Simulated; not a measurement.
Basis-set extrapolation for C3H6O3 (`C1OCOCO1`) (PBE0-D4/def2-TZVP geometry, frozen core). Multiplicity 1, RHF reference.

```
                      def2-TZVPP   def2-QZVPP
                 HF  -341.793106  -341.808805
    MP2 correlation    -1.198877    -1.287872
CCSD(T) correlation    -1.276248      not run
```

Energies in hartree. Use E(X) = E(∞) + A·exp(−7.88·√X) for Hartree–Fock and E(X) = E(∞) + B·X^(−2.97) for correlation, with X = 3 and 4, and add CCSD(T) minus MP2 of the smaller set to the MP2 limit.

What is the CCSD(T) energy at the basis-set limit?

HF limit: -341.808805 + (-0.015699) × 0.13774 = -341.81097. MP2 limit: -1.287872 + (-0.088995) × 0.74074 = -1.35379. Higher-order term: -1.276248 − (-1.198877) = -0.07737. Total: -343.24213 hartree, 4.70 eV below CCSD(T)/def2-TZVPP.

Wall times of runs on this molecule (12 atoms): PBE0-D4/def2-TZVPP single point, 4.5 s; CCSD(T)/def2-TZVPP single point, 6.8 min. They ran on 4 threads (processor not recorded). The program was a development build.
